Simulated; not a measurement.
1T (CdI2-type) ZrTe2, treated with HSE06 (plane waves, PAW).

Input file:

Input:
```yaml
crystal:
  lattice:
    - [3.9863543606, 0.0, 0.0]
    - [-1.9931771803, 3.4522841448, 0.0]
    - [0.0, 0.0, 7.064054665]
  atoms:
    - { symbol: Zr, position: [0.0, 0.0, 0.0] }
    - { symbol: Te, position: [0.3333333333, 0.6666666667, 0.2499616057] }
    - { symbol: Te, position: [0.6666666667, 0.3333333333, 0.7500383943] }
basis:
  ecutwfc: 460
  ecutrho_ratio: 4
  xc_grid: 2
kpoints:
  mp_grid: { grid: [9, 9, 4] }
hamiltonian:
  xc: hse06
  dispersion: none
  pseudopotentials: { kind: paw }
scf:
  occupations: { method: fermi_dirac, width: 0.05 }
  convergence: { dr2_threshold: 0.0000000003 }
output:
  forces: true
  stress: true
  eigenvalues: true
```

From the output:

```
WARN output.stress: scf.exx.energy_threshold = 1e-6 eV is looser than the 3e-8 eV advised for a stress under a hybrid functional (1e-8 eV for each atom of the …
Crystal: 3 atoms, lattice volume = 97.216 Å³
Basis set: ecut = 460 eV, 2143 PW (Γ), exchange–correlation on 60×60×100 points (8 copies of the dense FFT grid, shifted against one another)
Bands: 27, of which v1, the nominal top of the filled ones, is band 22 counted from 1 (21 counted from 0)
Symmetry: 12 space group operations
Space group: P-3m1 (ITA 164), of the structure as read, at distance tolerance 4.6e-5 Å
k-points: 43 of 324
SCF iter   1: F=—  HF=-18146.428828 eV  |F-HF|=—  |Δ(HF+E_count)|=         —  Δρ=1.62e-3  dr2=1.72e-3
SCF iter   2: F=—  HF=-18146.430245 eV  |F-HF|=—  |Δ(HF+E_count)|=   1.42e-3  Δρ=9.25e-4  dr2=5.59e-4
  ...
SCF 1 converged in 10 iterations: F = -18146.430685 eV  dr2 = 1.92e-10
Crystal: 3 atoms, lattice volume = 97.216 Å³
Initial density: handed on by an earlier stage of this run
Crystal: 3 atoms, lattice volume = 97.216 Å³
SCF iter   7: F=—  HF=-18157.901161 eV  |F-HF|=—  |Δ(HF+E_count)|=  3.09e-10  Δρ=4.50e-7  dr2=4.02e-10
SCF iter   8: F=-18157.901161 eV  HF=-18157.901161 eV  |F-HF|=7.28e-12  |Δ(HF+E_count)|=  9.82e-11  Δρ=6.37e-8  dr2=3.77e-11
SCF 3 converged in 8 iterations: F = -18157.901161 eV  dr2 = 3.77e-11
Free energy (F): -18157.901161 eV
Internal energy: -18157.896774 eV  (E = F + TS)
E sigma→0 (E₀):  -18157.898968 eV
Fermi energy:    8.884361 eV
--- Forces (eV/Å), atoms counted from 1 ---
  atom   1  Zr    -0.00000000    -0.00000000     0.00000000
  atom   2  Te     0.00000000    -0.00000000     0.00099880
  atom   3  Te    -0.00000000     0.00000000    -0.00099880
--- Stress (GPa, compression-positive) ---
        0.023180       0.000000       0.000000
        0.000000       0.023180       0.000000
        0.000000       0.000000       0.022951
  P = ⅓ Tr σ = 0.0231 GPa (0.231 kbar)
```

The PAW data were made under PBE.

Note: the cell comes from a level without a dispersion term, which matters for the spacing of layers, chains or molecules. Note: the cell has widely spaced layers and the level no dispersion term, so their spacing and the moduli can rest on weak binding.
